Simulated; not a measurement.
A run for the program: R-PBE0/def2-TZVPPD on C3H6O (a complex), monomers drawn apart or pushed together. Files ending in .json are basis or fitting sets from the Basis Set Exchange.

Input:
```yaml
crystal:
  periodic: [false, false, false]
  atoms:
    - {symbol: C, position_ang: [-0.64136500, -0.46970023, 0.31486281]}
    - {symbol: C, position_ang: [0.20909778, 0.54510305, 0.24642289]}
    - {symbol: H, position_ang: [-0.35363594, -1.42338994, 0.74033070]}
    - {symbol: H, position_ang: [-1.65579124, -0.38897974, -0.05692089]}
    - {symbol: H, position_ang: [-0.07439980, 1.49796306, -0.18426060]}
    - {symbol: H, position_ang: [1.22466678, 0.46001702, 0.61344556]}
    - {symbol: C, position_ang: [0.07018308, 0.11050879, 4.77502812]}
    - {symbol: O, position_ang: [0.96249958, -0.60373361, 5.13971849]}
    - {symbol: H, position_ang: [0.22724642, 1.18194500, 4.54771124]}
    - {symbol: H, position_ang: [-0.96549410, -0.25740053, 4.64718619]}
basis:
  gaussian:
    orbitals: def2-TZVPPD.json
hamiltonian:
  xc: {name: PBE0}
scf: {lower_state_search: off}
```

Output:

```
WARN dft: RAYON_NUM_THREADS=2 ignored (pool sized by the plan → 2); use --threads N
Functional definition: PBE0
these checks for a lower state are left out or cut short: stability, starts, cluster_reference, orbital_swaps, neighbouring_geometries, increment
integrals: 0.12 GiB planned
1060 factors; their error is unknown
mean field: 1.23 GiB planned
mean field evaluation 1: about -5242.4102 eV, gradient 6.0e1 eV
mean field evaluation 2: about -5235.9430 eV, gradient 8.3e1 eV
mean field evaluation 4: about -5250.0035 eV, gradient 3.2e0 eV
mean field evaluation 8: about -5250.0260 eV, gradient 3.2e-2 eV
mean field evaluation 16: about -5250.0190 eV, gradient 2.1e-5 eV
mean field -5250.01895314 eV, -192.9346379373 hartree, gradient 3.3e-6 eV, S^2 0.000000; 0 other end points of the search recorded, 0 dependent functions left out
reference -5250.01899440 eV, -192.9346394535 hartree; 16, 16 occupied and 237, 237 virtual orbitals, 1060 factors
Total energy: -5250.01899440 eV, -192.9346394535 hartree
Checks for a lower state left out: stability, starts, cluster_reference, orbital_swaps, neighbouring_geometries, increment
```

Self-consistency was reached.

Cost: roughly 2.8 core-seconds.
